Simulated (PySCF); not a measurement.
**PH3: NMR shifts at several levels of theory**

How much do the NMR shifts of PH3 (`P`) depend on the level of theory, and what does each level cost?

Computed with PySCF 2.14.0, with density-fitted response routines of our own, on a single molecule in the gas phase. Atoms count from 0, in the outputs and in this text.

## 1. The starting structure

4 atoms, charge 0, multiplicity 1; geometry from: GFN2-xTB.

Bonds of the start (Å): P0–H1 1.39, P0–H2 1.39, P0–H3 1.39.

## 2. Shielding tensors: WP04/pcseg-1

The job: settings as JSON, then the geometry in Å.

```
{"job": {"kind": "nmr", "xc": "WP04", "basis": "pcseg-1", "pop": false}, "charge": 0, "multiplicity": 1}
P     -0.001477     0.003466     0.570380
H     -0.558658     1.008622    -0.205648
H      1.158342    -0.016325    -0.189555
H     -0.587973    -0.990990    -0.198030
```

Method: GIAO WP04/pcseg-1 NMR shielding, non-relativistic, gas phase.

Started as:

```sh
$ OMP_NUM_THREADS=1 python probes_run.py task.json out
```

This one command runs all jobs of the session in turn.

Standard output:

```text
coarse grid: 3488 points
cycle   1  E = -346.8288901792  dE = -1.355e-01  |g| = 1.148e-01  |ddm| = 1.826e+00
cycle   2  E = -346.8313553893  dE = -2.465e-03  |g| = 9.959e-02  |ddm| = 4.799e-01
cycle   3  E = -346.8350513347  dE = -3.696e-03  |g| = 6.017e-03  |ddm| = 1.949e-01
cycle   4  E = -346.8350637595  dE = -1.242e-05  |g| = 2.593e-03  |ddm| = 1.147e-02
cycle   5  E = -346.8350663538  dE = -2.594e-06  |g| = 4.970e-05  |ddm| = 3.332e-03
final grid: 28048 points
cycle   6  E = -346.8412058468  dE = -1.633e-06  |g| = 3.991e-04  |ddm| = 5.235e-03
cycle   7  E = -346.8412058654  dE = -1.862e-08  |g| = 3.181e-04  |ddm| = 1.312e-03
cycle   8  E = -346.8412059036  dE = -3.818e-08  |g| = 2.053e-05  |ddm| = 6.153e-04
cycle   9  E = -346.8412059037  dE = -1.601e-10  |g| = 4.614e-06  |ddm| = 4.092e-05
converged SCF energy = -346.8412059037

GIAO shielding tensors (ppm)
atom      isotropic    diamagn.    paramagn.     s11        s22        s33       span
  0 P      561.074     967.069    -405.996    527.637    577.769    577.815     50.177
  1 H       30.807      30.803       0.003     26.616     27.745     38.059     11.443
  2 H       30.806      30.801       0.005     26.616     27.744     38.058     11.443
  3 H       30.804      30.801       0.003     26.614     27.743     38.056     11.442
```

Run time: 0.38 s. Hardware: 1 thread of Intel Xeon at 2.30GHz, shared host.

Shifts follow as δ = σ(reference) − σ, with reference shieldings (ppm) from runs at the same level and on the same kind of geometry: ¹H TMS 32.09, ³¹P PH3 561.1. The references are single molecules in the gas phase, so shifts against H2O, NH3, PH3, H3PO4 or CFCl3 are not on the usual liquid scales and can be off by tens of ppm. This molecule is itself the reference for ³¹P, where its shift is zero by definition. Atoms listed in one row are averaged.

```tsv
atoms	environment	σ (ppm)	δ (ppm)
H1, H2, H3	hydrogen on a phosphorus	30.81	1.28
P0	phosphorus bonded to 3 H	561.1	0.0
```

## 3. NMR shieldings: B97-2/pcseg-1

The job: settings as JSON, then the geometry in Å.

```
{"job": {"kind": "nmr", "xc": "B97-2", "basis": "pcseg-1", "pop": false}, "charge": 0, "multiplicity": 1}
P     -0.001477     0.003466     0.570380
H     -0.558658     1.008622    -0.205648
H      1.158342    -0.016325    -0.189555
H     -0.587973    -0.990990    -0.198030
```

With the program's defaults for keys left out, this is: GIAO B97-2/pcseg-1 NMR shielding, non-relativistic, gas phase.

Standard output:

```text
coarse grid: 3488 points
cycle   1  E = -343.1361735311  dE = -1.347e-01  |g| = 6.990e-02  |ddm| = 1.720e+00
cycle   2  E = -343.1373523546  dE = -1.179e-03  |g| = 5.756e-02  |ddm| = 2.652e-01
cycle   3  E = -343.1385691275  dE = -1.217e-03  |g| = 1.824e-03  |ddm| = 1.034e-01
cycle   4  E = -343.1385704187  dE = -1.291e-06  |g| = 6.550e-04  |ddm| = 4.576e-03
final grid: 28048 points
cycle   5  E = -343.1433890408  dE = -2.147e-06  |g| = 9.889e-04  |ddm| = 8.724e-03
cycle   6  E = -343.1433891723  dE = -1.315e-07  |g| = 8.208e-04  |ddm| = 3.116e-03
cycle   7  E = -343.1433894216  dE = -2.493e-07  |g| = 7.742e-06  |ddm| = 1.439e-03
cycle   8  E = -343.1433894216  dE = -2.240e-11  |g| = 1.969e-06  |ddm| = 2.141e-05
converged SCF energy = -343.1433894216

GIAO shielding tensors (ppm)
atom      isotropic    diamagn.    paramagn.     s11        s22        s33       span
  0 P      599.283     966.348    -367.065    552.403    622.701    622.744     70.341
  1 H       30.443      30.086       0.357     26.040     27.047     38.241     12.201
  2 H       30.442      30.084       0.358     26.040     27.046     38.241     12.201
  3 H       30.440      30.083       0.357     26.038     27.045     38.238     12.200
```

Wall time 0.37 s (1 thread of Intel Xeon at 2.30GHz, shared host).

This run: δ P0 0.0, H1 1.54 ppm (means over like atoms).

## 4. Nuclear shieldings: BHandHLYP/pcseg-1

The job: settings as JSON, then the geometry in Å.

```
{"job": {"kind": "nmr", "xc": "BHandHLYP", "basis": "pcseg-1", "pop": false}, "charge": 0, "multiplicity": 1}
P     -0.001477     0.003466     0.570380
H     -0.558658     1.008622    -0.205648
H      1.158342    -0.016325    -0.189555
H     -0.587973    -0.990990    -0.198030
```

Level: GIAO BHandHLYP/pcseg-1 NMR shielding, non-relativistic, gas phase.

Standard output:

```text
coarse grid: 3488 points
cycle   1  E = -343.1082812418  dE = -1.619e-01  |g| = 8.114e-02  |ddm| = 1.682e+00
cycle   2  E = -343.1118345284  dE = -3.553e-03  |g| = 3.285e-02  |ddm| = 1.897e-01
cycle   3  E = -343.1121878146  dE = -3.533e-04  |g| = 6.698e-03  |ddm| = 5.578e-02
cycle   4  E = -343.1122128439  dE = -2.503e-05  |g| = 1.303e-03  |ddm| = 1.867e-02
cycle   5  E = -343.1122135135  dE = -6.696e-07  |g| = 1.821e-04  |ddm| = 3.081e-03
final grid: 28048 points
cycle   6  E = -343.1150861639  dE = -4.310e-07  |g| = 4.828e-04  |ddm| = 2.229e-03
cycle   7  E = -343.1150862236  dE = -5.961e-08  |g| = 2.507e-04  |ddm| = 1.490e-03
cycle   8  E = -343.1150862456  dE = -2.204e-08  |g| = 8.528e-06  |ddm| = 4.844e-04
cycle   9  E = -343.1150862456  dE = -3.098e-11  |g| = 2.109e-06  |ddm| = 1.839e-05
converged SCF energy = -343.1150862456

GIAO shielding tensors (ppm)
atom      isotropic    diamagn.    paramagn.     s11        s22        s33       span
  0 P      605.531     965.497    -359.966    562.972    626.788    626.831     63.859
  1 H       30.513      30.280       0.234     26.129     27.109     38.303     12.174
  2 H       30.513      30.278       0.235     26.128     27.108     38.303     12.174
  3 H       30.511      30.277       0.234     26.127     27.107     38.300     12.173
```

Run time: 0.36 s. Hardware: 1 thread of Intel Xeon at 2.30GHz, shared host.

In short: δ P0 0.0, H1 1.54 ppm (means over like atoms).

## 5. Shielding tensors: CAM-B3LYP/pcseg-1

The job: settings as JSON, then the geometry in Å.

```
{"job": {"kind": "nmr", "xc": "CAM-B3LYP", "basis": "pcseg-1", "pop": false}, "charge": 0, "multiplicity": 1}
P     -0.001477     0.003466     0.570380
H     -0.558658     1.008622    -0.205648
H      1.158342    -0.016325    -0.189555
H     -0.587973    -0.990990    -0.198030
```

With the program's defaults for keys left out, this is: GIAO CAM-B3LYP/pcseg-1 NMR shielding, non-relativistic, gas phase.

Standard output:

```text
coarse grid: 3488 points
cycle   1  E = -343.1189763022  dE = -1.657e-01  |g| = 7.897e-02  |ddm| = 1.691e+00
cycle   2  E = -343.1222426612  dE = -3.266e-03  |g| = 3.641e-02  |ddm| = 1.973e-01
cycle   3  E = -343.1226662536  dE = -4.236e-04  |g| = 5.529e-03  |ddm| = 5.609e-02
cycle   4  E = -343.1226861735  dE = -1.992e-05  |g| = 1.682e-03  |ddm| = 1.919e-02
cycle   5  E = -343.1226872920  dE = -1.118e-06  |g| = 2.009e-04  |ddm| = 4.101e-03
final grid: 28048 points
cycle   6  E = -343.1274116099  dE = -6.776e-07  |g| = 5.490e-04  |ddm| = 2.268e-03
cycle   7  E = -343.1274116830  dE = -7.307e-08  |g| = 2.948e-04  |ddm| = 1.678e-03
cycle   8  E = -343.1274117121  dE = -2.918e-08  |g| = 1.041e-05  |ddm| = 5.514e-04
cycle   9  E = -343.1274117122  dE = -5.076e-11  |g| = 2.592e-06  |ddm| = 2.963e-05
converged SCF energy = -343.1274117122

GIAO shielding tensors (ppm)
atom      isotropic    diamagn.    paramagn.     s11        s22        s33       span
  0 P      602.763     965.709    -362.946    556.628    625.808    625.853     69.225
  1 H       30.420      30.191       0.229     26.024     27.021     38.216     12.192
  2 H       30.420      30.190       0.230     26.023     27.021     38.215     12.192
  3 H       30.418      30.189       0.229     26.022     27.019     38.213     12.191
```

Wall time 0.47 s (1 thread of Intel Xeon at 2.30GHz, shared host).

Key values: δ P0 0.0, H1 1.49 ppm (means over like atoms).

## 6. NMR shieldings: wB97X-D/pcseg-1

The job: settings as JSON, then the geometry in Å.

```
{"job": {"kind": "nmr", "xc": "wB97X-D", "basis": "pcseg-1", "pop": false}, "charge": 0, "multiplicity": 1}
P     -0.001477     0.003466     0.570380
H     -0.558658     1.008622    -0.205648
H      1.158342    -0.016325    -0.189555
H     -0.587973    -0.990990    -0.198030
```

Level: GIAO wB97X-D/pcseg-1 NMR shielding, non-relativistic, gas phase.

Standard output:

```text
coarse grid: 3488 points
cycle   1  E = -343.1072223275  dE = -1.820e-01  |g| = 9.545e-02  |ddm| = 1.690e+00
cycle   2  E = -343.1120355471  dE = -4.813e-03  |g| = 3.925e-02  |ddm| = 2.189e-01
cycle   3  E = -343.1125284273  dE = -4.929e-04  |g| = 6.419e-03  |ddm| = 5.639e-02
cycle   4  E = -343.1125614881  dE = -3.306e-05  |g| = 1.907e-03  |ddm| = 2.517e-02
cycle   5  E = -343.1125631671  dE = -1.679e-06  |g| = 2.673e-04  |ddm| = 5.501e-03
final grid: 28048 points
cycle   6  E = -343.1210937858  dE = -1.175e-05  |g| = 1.248e-03  |ddm| = 1.100e-02
cycle   7  E = -343.1210944860  dE = -7.002e-07  |g| = 4.692e-04  |ddm| = 3.878e-03
cycle   8  E = -343.1210945746  dE = -8.862e-08  |g| = 1.161e-04  |ddm| = 1.162e-03
cycle   9  E = -343.1210945843  dE = -9.738e-09  |g| = 1.294e-05  |ddm| = 7.187e-04
cycle  10  E = -343.1210945846  dE = -2.246e-10  |g| = 3.198e-06  |ddm| = 1.468e-04
converged SCF energy = -343.1210945846

GIAO shielding tensors (ppm)
atom      isotropic    diamagn.    paramagn.     s11        s22        s33       span
  0 P      599.255     966.075    -366.821    551.848    622.934    622.982     71.134
  1 H       30.448      30.185       0.263     26.033     27.038     38.272     12.239
  2 H       30.446      30.182       0.264     26.031     27.036     38.270     12.239
  3 H       30.445      30.182       0.263     26.031     27.036     38.269     12.238
```

Run time: 0.45 s. Hardware: 1 thread of Intel Xeon at 2.30GHz, shared host.

In short: δ P0 0.0, H1 1.53 ppm (means over like atoms).

## 7. Shielding tensors: LC-wPBE/pcseg-1

The job: settings as JSON, then the geometry in Å.

```
{"job": {"kind": "nmr", "xc": "LC-wPBE", "basis": "pcseg-1", "pop": false}, "charge": 0, "multiplicity": 1}
P     -0.001477     0.003466     0.570380
H     -0.558658     1.008622    -0.205648
H      1.158342    -0.016325    -0.189555
H     -0.587973    -0.990990    -0.198030
```

Level: GIAO LC-wPBE/pcseg-1 NMR shielding, non-relativistic, gas phase.

Standard output:

```text
coarse grid: 3488 points
cycle   1  E = -343.0028660236  dE = -1.981e-01  |g| = 1.112e-01  |ddm| = 1.686e+00
cycle   2  E = -343.0096968849  dE = -6.831e-03  |g| = 3.437e-02  |ddm| = 2.010e-01
cycle   3  E = -343.0101356612  dE = -4.388e-04  |g| = 7.607e-03  |ddm| = 5.284e-02
cycle   4  E = -343.0101898091  dE = -5.415e-05  |g| = 1.856e-03  |ddm| = 2.780e-02
cycle   5  E = -343.0101923773  dE = -2.568e-06  |g| = 3.648e-04  |ddm| = 6.059e-03
final grid: 28048 points
cycle   6  E = -343.0222274599  dE = -3.530e-06  |g| = 8.562e-04  |ddm| = 1.386e-02
cycle   7  E = -343.0222277185  dE = -2.586e-07  |g| = 3.143e-04  |ddm| = 1.806e-03
cycle   8  E = -343.0222277472  dE = -2.869e-08  |g| = 5.604e-05  |ddm| = 7.086e-04
cycle   9  E = -343.0222277501  dE = -2.885e-09  |g| = 7.014e-06  |ddm| = 3.051e-04
cycle  10  E = -343.0222277501  dE = -4.059e-11  |g| = 9.856e-07  |ddm| = 4.981e-05
converged SCF energy = -343.0222277501

GIAO shielding tensors (ppm)
atom      isotropic    diamagn.    paramagn.     s11        s22        s33       span
  0 P      603.415     966.079    -362.664    554.849    627.676    627.721     72.871
  1 H       30.361      30.098       0.263     25.885     26.892     38.306     12.422
  2 H       30.361      30.096       0.264     25.884     26.892     38.306     12.422
  3 H       30.359      30.095       0.263     25.882     26.890     38.303     12.421
```

Run time: 0.6 s. Hardware: 1 thread of Intel Xeon at 2.30GHz, shared host.

In short: δ P0 0.0, H1 1.56 ppm (means over like atoms).

(Continued in part 2 of 2.)
